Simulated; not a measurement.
`CNC(O)(F)F`. Total charge 0; spin multiplicity 1.

```xyz
11

C     1.010    0.704   -0.782
N     0.474   -0.341    0.076
C    -0.883   -0.228    0.427
O    -1.293   -1.254    1.215
F    -1.184    0.906    1.112
F    -1.620   -0.158   -0.713
H     0.487    0.691   -1.737
H     0.926    1.707   -0.350
H     2.061    0.489   -0.971
H     1.014   -0.449    0.925
H    -0.992   -2.068    0.798
```

Question: What are the harmonic wavenumbers in cm⁻¹ at PBE0-D4/def2-TZVP (finite differences of forces, unscaled)? (Best estimate.)

Answer: the program gave: 112, 177, 254, 338, 419, 470, 570, 576, 656, 765, 854, 1018, 1074, 1155, 1166, 1263, 1305, 1366, 1459, 1483, 1498, 1527, 3036, 3124, 3161, 3584, 3853.

Question: Is this a minimum?

Answer: Yes, all 27 modes are real.

Question: Give the ideal-gas thermochemistry at 298.15 K and 1 bar (rigid rotor, harmonic oscillator; point group C1, symmetry number 1).

Answer: Zero-point energy 216.9 kJ/mol; H(298) − E = 236.0 kJ/mol; entropy 327.7 J/(mol·K), of which translation 165.9, rotation 110.3, vibration 51.5; G(298) − E = 138.3 kJ/mol.

Question: And at 400, 500, 600, 800 and 1000 K?

Answer: 
```tsv
T (K)	H − E (kJ/mol)	S (J/mol/K)	G − E (kJ/mol)
400	247.5	360.6	103.2
500	260.8	390.4	65.6
600	275.9	417.9	25.2
800	310.0	466.8	-63.4
1000	348.0	509.1	-161.1
```

Wall-clock times of runs on this molecule (11 atoms): PBE0-D4/def2-TZVP relaxation, 37 s; PBE0-D4/def2-TZVP vibrational analysis, 2.6 min. They ran on 4 threads of Arm Neoverse V1 (where recorded). Some hosts were shared, and the program was a development build.
